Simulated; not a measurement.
# C₂H₄O+ (doublet): energies up the ladder, part 2 of 2

The task, for C₂H₄O+ (doublet): energies up the ladder. Charge +1. Spin multiplicity 2.

Gaussian bases. Earlier steps stand in the parts before.

**7. Single point, B3LYP-D4/def2-TZVPP**

Contents of input.yaml:

```yaml
crystal:
  periodic: [false, false, false]
  atoms:
    - { symbol: C, position_ang: [1.28008995, 0.05157631, -0.04632685] }
    - { symbol: C, position_ang: [-0.0124169, -0.23030708, 0.41734651] }
    - { symbol: O, position_ang: [-1.00579354, 0.14377537, -0.29625044] }
    - { symbol: H, position_ang: [1.41620985, 0.57381194, -0.98728242] }
    - { symbol: H, position_ang: [2.13881031, -0.25397529, 0.53824802] }
    - { symbol: H, position_ang: [-0.19072902, -0.75230636, 1.35633789] }
    - { symbol: H, position_ang: [-1.87549064, -0.07993488, 0.0774273] }
magnetization:
  spin_polarized: true
  initial_magnetization: 1
total_charge: 1
basis:
  gaussian: { orbitals: def2-TZVPP }
hamiltonian:
  xc: { name: B3LYP }
  dispersion: d4
```

Started as:

```bash
$ dft run input.yaml --threads 4 --pin off --max-ram 10240MiB --backend cpu --events-out ev --progress --plain --runs-dir out
```

The program printed:

```text
Warning: RAYON_NUM_THREADS=4 ignored (pool sized by the plan → 4); use --threads N
Engine: dft, x86_64-unknown-linux-gnu
Functional definition: B3LYP
  parameter a0 = 0.2
  parameter ax = 0.72
  parameter ac = 0.81
  exchange = (1 - a0 - ax)*slater_x + ax*b88_x + a0*exact_x
  correlation = (1 - ac)*vwn_rpa_c + ac*lyp_c
747 factors; their error is unknown
mean field evaluation 1: about -4168.1629 eV, gradient 5.4e1 eV
mean field evaluation 2: about -4155.5346 eV, gradient 7.8e1 eV
mean field evaluation 4: about -4178.3212 eV, gradient 3.7e0 eV
mean field evaluation 8: about -4178.3814 eV, gradient 1.2e-1 eV
mean field evaluation 16: about -4178.3768 eV, gradient 2.5e-4 eV
mean field -4178.37681224 eV, -153.5525156441 hartree, gradient 4.1e-5 eV, S^2 0.754408; 0 other end points of the search recorded, 0 dependent functions left out
reference -4178.37701035 eV, -153.5525229248 hartree; 12, 11 occupied and 137, 138 virtual orbitals, 747 factors
Total energy: -4178.47151670 eV, -153.5559959691 hartree
```

It took 2.9 s on 4 threads of Intel Xeon at 2.50GHz (Skylake/Cascade Lake), shared host; peak memory 0.25 GiB.

**8. Single point, wB97M-V/def2-TZVPP**

input.yaml: that of step 7 with these lines changed.

```diff
@@ -17,3 +17,2 @@
 hamiltonian:
-  xc: { name: B3LYP }
-  dispersion: d4
+  xc: { name: wB97M-V }
```

Started as:

```bash
$ dft run input.yaml --threads 4 --pin off --max-ram 10240MiB --backend cpu --events-out ev --progress --plain --runs-dir out
```

The program printed, shortened:

```text
Warning: RAYON_NUM_THREADS=4 ignored (pool sized by the plan → 4); use --threads N
[...]
Functional definition: wB97M-V
[...]
  gx(w, u) = 1 - cx + cx01*u + cx10*w
  gss(w, u) = css00 + css04*u^4 + css10*w + css20*w^2 + css43*w^4*u^3
  gos(w, u) = cos00 + cos10*w + (cos20 + cos21*u)*w^2 + (cos60 + cos61*u)*w^6
[...]
      + integral(e_c_pw_mod_opposite_spin*gos(b97_w_opposite, b97_u_opposite)) + vv10(b, c)
747 factors; their error is unknown
189 factors; integrals over basis functions are off by at most 9.1e-6 eV
[...]
mean field -4176.47818069 eV, -153.4827422217 hartree, gradient 4.6e-5 eV, S^2 0.755340; 0 other end points of the search recorded, 0 dependent functions left out
reference -4176.47821609 eV, -153.4827435226 hartree; 12, 11 occupied and 137, 138 virtual orbitals, 747 factors
Total energy: -4176.47821609 eV, -153.4827435226 hartree
```

Wall time 7 s (4 threads of Intel Xeon at 2.50GHz (Skylake/Cascade Lake), shared host); peak memory 0.39 GiB.

**9. Single point, B2PLYP/def2-TZVPP**

input.yaml: that of step 8 with these lines changed.

```diff
@@ -17,2 +17,2 @@
 hamiltonian:
-  xc: { name: wB97M-V }
+  xc: { name: B2PLYP }
```

Started as:

```bash
$ dft run input.yaml --threads 4 --pin off --max-ram 10240MiB --backend cpu --events-out ev --progress --plain --runs-dir out
```

The program printed, shortened:

```text
Warning: RAYON_NUM_THREADS=4 ignored (pool sized by the plan → 4); use --threads N
[...]
Functional definition: B2PLYP
[...]
897 factors; integrals over basis functions are off by at most 7.5e-4 eV
[...]
mean field -4170.31778487 eV, -153.2563518511 hartree, gradient 6.9e-6 eV, S^2 0.759207; 0 other end points of the search recorded, 0 dependent functions left out
3 core orbitals not correlated: weight in the atoms' cores, before any rotation towards them, 1.000 or more for the frozen orbitals, at most 0.000 for the correlated occupied ones
reference -4170.31791002 eV, -153.2563564504 hartree; 9, 8 occupied and 137, 138 virtual orbitals, 897 factors
second order -16.96748867 eV of doubles, -0.00000000 eV of singles
Total energy: -4174.89913196 eV, -153.4247132514 hartree
```

Wall time 4 s (4 threads of Intel Xeon at 2.50GHz (Skylake/Cascade Lake), shared host); peak memory 0.29 GiB.

**10. Single point, LDA/def2-TZVPP**

input.yaml: that of step 9 with these lines changed.

```diff
@@ -17,2 +17,2 @@
 hamiltonian:
-  xc: { name: B2PLYP }
+  xc: lda
```

Started as:

```bash
$ dft run input.yaml --threads 4 --pin off --max-ram 10240MiB --backend cpu --events-out ev --progress --plain --runs-dir out
```

The program printed:

```text
Warning: RAYON_NUM_THREADS=4 ignored (pool sized by the plan → 4); use --threads N
[... 1 set-up line as earlier in the session ...]
Functional definition: SPW92
  exchange = slater_x
  correlation = pw_c
747 factors; their error is unknown
mean field evaluation 1: about -4129.8755 eV, gradient 6.0e1 eV
mean field evaluation 2: about -4099.3334 eV, gradient 1.0e2 eV
mean field evaluation 4: about -4142.9337 eV, gradient 7.3e0 eV
mean field evaluation 8: about -4143.1670 eV, gradient 3.9e-2 eV
mean field evaluation 16: about -4143.1452 eV, gradient 2.8e-5 eV
mean field -4143.14518873 eV, -152.2577773611 hartree, gradient 5.0e-6 eV, S^2 0.751616; 0 other end points of the search recorded, 0 dependent functions left out
reference -4143.14521721 eV, -152.2577784078 hartree; 12, 11 occupied and 137, 138 virtual orbitals, 747 factors
Total energy: -4143.14521721 eV, -152.2577784078 hartree
```

Run time: 1.3 s. Hardware: 4 threads of Intel Xeon at 2.50GHz (Skylake/Cascade Lake), shared host; peak memory 0.15 GiB.

**11. Single point, PBE0-D4/def2-SVP**

input.yaml: that of step 10 with these lines changed.

```diff
@@ -15,4 +15,5 @@
 basis:
-  gaussian: { orbitals: def2-TZVPP }
+  gaussian: { orbitals: def2-SVP }
 hamiltonian:
-  xc: lda
+  xc: pbe0
+  dispersion: d4
```

Started as:

```bash
$ dft run input.yaml --threads 4 --pin off --max-ram 10240MiB --backend cpu --events-out ev --progress --plain --runs-dir out
```

The program printed:

```text
Warning: RAYON_NUM_THREADS=4 ignored (pool sized by the plan → 4); use --threads N
[... 2 set-up lines as earlier in the session ...]
  parameter a = 0.25
[... 2 set-up lines as earlier in the session ...]
  exchange = (1 - a)*pbe_x(kappa = kappa, mu = beta*pi^2/3) + a*exact_x
[... 1 set-up line as earlier in the session ...]
691 factors; their error is unknown
mean field evaluation 1: about -4161.5869 eV, gradient 4.2e1 eV
mean field evaluation 2: about -4155.7511 eV, gradient 5.8e1 eV
mean field evaluation 4: about -4168.5987 eV, gradient 1.6e0 eV
mean field evaluation 8: about -4168.6110 eV, gradient 8.3e-2 eV
mean field evaluation 16: about -4168.6068 eV, gradient 3.8e-5 eV
mean field -4168.60683301 eV, -153.1934755298 hartree, gradient 3.8e-5 eV, S^2 0.755351; 0 other end points of the search recorded, 0 dependent functions left out
reference -4168.60684974 eV, -153.1934761447 hartree; 12, 11 occupied and 50, 51 virtual orbitals, 691 factors
Total energy: -4168.65492851 eV, -153.1952430071 hartree
```

Run time: 1.1 s. Hardware: 4 threads of Intel Xeon at 2.50GHz (Skylake/Cascade Lake), shared host; peak memory 0.13 GiB.

**12. Single point, PBE-D4/def2-SVP**

input.yaml: that of step 11 with these lines changed.

```diff
@@ -17,3 +17,3 @@
 hamiltonian:
-  xc: pbe0
+  xc: pbe
   dispersion: d4
```

Started as:

```bash
$ dft run input.yaml --threads 4 --pin off --max-ram 10240MiB --backend cpu --events-out ev --progress --plain --runs-dir out
```

The program printed, shortened:

```text
Warning: RAYON_NUM_THREADS=4 ignored (pool sized by the plan → 4); use --threads N
[... 6 set-up lines as earlier in the session ...]
691 factors; their error is unknown
mean field evaluation 1: about -4158.0063 eV, gradient 5.0e1 eV
mean field evaluation 2: about -4134.0927 eV, gradient 8.9e1 eV
mean field evaluation 4: about -4168.3011 eV, gradient 4.0e0 eV
mean field evaluation 8: about -4168.3757 eV, gradient 2.0e-1 eV
mean field evaluation 16: about -4168.3444 eV, gradient 2.9e-5 eV
mean field -4168.34436225 eV, -153.1838299075 hartree, gradient 2.9e-5 eV, S^2 0.752540; 0 other end points of the search recorded, 0 dependent functions left out
reference -4168.34438609 eV, -153.1838307835 hartree; 12, 11 occupied and 50, 51 virtual orbitals, 691 factors
Total energy: -4168.40315482 eV, -153.1859904945 hartree
```

Run time: 0.99 s. Hardware: 4 threads of Intel Xeon at 2.50GHz (Skylake/Cascade Lake), shared host; peak memory 0.11 GiB.

**13. Single point, CCSD(T)/def2-TZVPP**

input.yaml: that of step 12 with these lines changed.

```diff
@@ -15,5 +15,6 @@
 basis:
-  gaussian: { orbitals: def2-SVP }
-hamiltonian:
-  xc: pbe
-  dispersion: d4
+  gaussian: { orbitals: def2-TZVPP }
+correlation:
+  method: ccsd_t
+scf:
+  omitted_lower_state_checks: [cluster_reference]
```

Started as:

```bash
$ dft run input.yaml --threads 4 --pin off --max-ram 10240MiB --backend cpu --events-out ev --progress --plain --runs-dir out
```

The program printed, shortened:

```text
Warning: RAYON_NUM_THREADS=4 ignored (pool sized by the plan → 4); use --threads N
[...]
Functional definition: HF
[...]
897 factors; integrals over basis functions are off by at most 7.5e-4 eV
[...]
mean field -4154.59818708 eV, -152.6786672874 hartree, gradient 6.2e-6 eV, S^2 0.765583; 0 other end points of the search recorded, 0 dependent functions left out
3 core orbitals not correlated: weight in the atoms' cores, before any rotation towards them, 1.000 or more for the frozen orbitals, at most 0.000 for the correlated occupied ones
reference -4154.59818708 eV, -152.6786672874 hartree; 9, 8 occupied and 137, 138 virtual orbitals, 897 factors
second order -13.98763785 eV of doubles, -0.00000000 eV of singles
cycle   1  -14.28404908 eV  change   -3.0e-1 eV  update   8.6e-2
[...]
cycle  12  -14.72605769 eV  change    3.2e-6 eV  update   6.7e-6
perturbative correction -0.55425942 eV, -0.0203686581 hartree
Total energy: -4169.87850420 eV, -153.2402085840 hartree
Checks for a lower state left out: cluster_reference
```

Run time: 41 s. Hardware: 4 threads of Intel Xeon at 2.50GHz (Skylake/Cascade Lake), shared host; peak memory 2.4 GiB.

**14. Single point, CCSD(T)/def2-QZVPP**

input.yaml: that of step 13 with these lines changed.

```diff
@@ -15,3 +15,3 @@
 basis:
-  gaussian: { orbitals: def2-TZVPP }
+  gaussian: { orbitals: def2-QZVPP.json }
 correlation:
```

Started as:

```bash
$ dft run input.yaml --threads 4 --pin off --max-ram 10240MiB --backend cpu --events-out ev --progress --plain --runs-dir out
```

The program printed, shortened:

```text
Warning: RAYON_NUM_THREADS=4 ignored (pool sized by the plan → 4); use --threads N
[...]
[... 1 set-up line as earlier in the session ...]
[...]
1762 factors; integrals over basis functions are off by at most 8.0e-4 eV
[...]
mean field -4154.78977356 eV, -152.6857079607 hartree, gradient 2.9e-6 eV, S^2 0.765648; 0 other end points of the search recorded, 0 dependent functions left out
3 core orbitals not correlated: weight in the atoms' cores, before any rotation towards them, 1.000 or more for the frozen orbitals, at most 0.000 for the correlated occupied ones
reference -4154.78977356 eV, -152.6857079607 hartree; 9, 8 occupied and 279, 280 virtual orbitals, 1762 factors
second order -15.01305196 eV of doubles, -0.00000000 eV of singles
cycle   1  -15.14115156 eV  change   -1.3e-1 eV  update   8.5e-2
[...]
cycle  12  -15.59217462 eV  change    1.2e-6 eV  update   6.8e-6
perturbative correction -0.61750298 eV, -0.0226928158 hartree
Total energy: -4170.99945115 eV, -153.2814026250 hartree
Checks for a lower state left out: cluster_reference
```

Run time: 51 min. Hardware: 4 threads of Intel Xeon at 2.50GHz (Skylake/Cascade Lake), shared host; peak memory 6.8 GiB.

**15. Extrapolation to the basis-set limit**

CCSD(T)/CBS estimate, frozen core: CCSD(T) correlation extrapolated, from def2-TZVPP and def2-QZVPP: mean field -4154.8162 eV, total -4171.7143 eV. The exponents are 7.88 (mean field) and 2.97 (correlation).

**16. Geometries side by side**

```csv
level,C1–C2 (Å),C2–O3 (Å),rotational constants (MHz),highest frequency (cm⁻¹),CPU time
PBE0-D4/def2-TZVPP,1.4018,1.2790,"60886, 10901, 9245.3",3717,74 s
```

Constants are for the commonest isotopes at the equilibrium geometry; times are CPU times of the relaxations.

**17. Total energies**

```csv
level,energy (eV),CPU time
PBE-D4/def2-TZVPP,-4173.2445,6 s
r2SCAN-D4/def2-TZVPP,-4175.9717,13 s
B3LYP-D4/def2-TZVPP,-4178.4715,9.5 s
wB97M-V/def2-TZVPP,-4176.4782,24 s
B2PLYP/def2-TZVPP,-4174.8991,13 s
LDA/def2-TZVPP,-4143.1452,3.5 s
PBE0-D4/def2-SVP,-4168.6549,2.9 s
PBE-D4/def2-SVP,-4168.4032,2.8 s
CCSD(T)/def2-TZVPP,-4169.8785,2.6 min
CCSD(T)/def2-QZVPP,-4170.9995,3.4 h
CCSD(T)/CBS,-4171.7143,-
```

**18. Summary of results**

What follows sums up all 2 parts.

| quantity | value |
| --- | --- |
| C1–C2 at PBE0-D4/def2-TZVPP | 1.402 Å |
| C2–O3 at PBE0-D4/def2-TZVPP | 1.279 Å |
| frequencies at PBE0-D4/def2-TZVPP | 432 to 3717 cm⁻¹ |
| energy at CCSD(T)/CBS | -4171.714 eV |

What this shows: No mode is imaginary, so the geometry is a minimum. These totals serve in differences with atoms or fragments at the same level; alone they don't rank the methods.
